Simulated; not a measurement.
input.yaml

```yaml
crystal:
  periodic: [false, false, false]
  atoms:
    - { symbol: Si, position_ang: [0.211873, -0.084796, 0.154866] }
    - { symbol: C, position_ang: [0.373793, -0.103081, 2.026755] }
    - { symbol: H, position_ang: [-0.397233, -0.716788, 2.513208] }
    - { symbol: H, position_ang: [1.353612, -0.526024, 2.304309] }
    - { symbol: H, position_ang: [0.316496, 0.913228, 2.447124] }
    - { symbol: H, position_ang: [1.567498, 0.019833, -0.467866] }
    - { symbol: H, position_ang: [-0.585397, 1.070999, -0.340946] }
    - { symbol: H, position_ang: [-0.418163, -1.345568, -0.335578] }
    - { symbol: P, position_ang: [-2.94842, 0.802058, 1.017763] }
    - { symbol: H, position_ang: [-2.878103, -0.441792, 0.320047] }
    - { symbol: H, position_ang: [-3.941101, 0.321992, 1.932049] }
    - { symbol: H, position_ang: [-1.870955, 0.472938, 1.885669] }
basis:
  gaussian: { orbitals: def2-SVP }
hamiltonian:
  xc: b3lyp
  dispersion: d4
relax:
  f_tol: 0.03
  max_steps: 50
```

Launched with:

```bash
$ dft run input.yaml --threads 2 --pin off --max-ram 3072MiB --backend cpu --events-out ev --progress --plain --runs-dir out
```

Hardware: 2 threads of Arm Neoverse V2 (shared host).

Problem. Roughly how long does this run take, and how much memory?

Solution. 29 s, with a peak of 0.19 GiB, for 18 ionic steps.
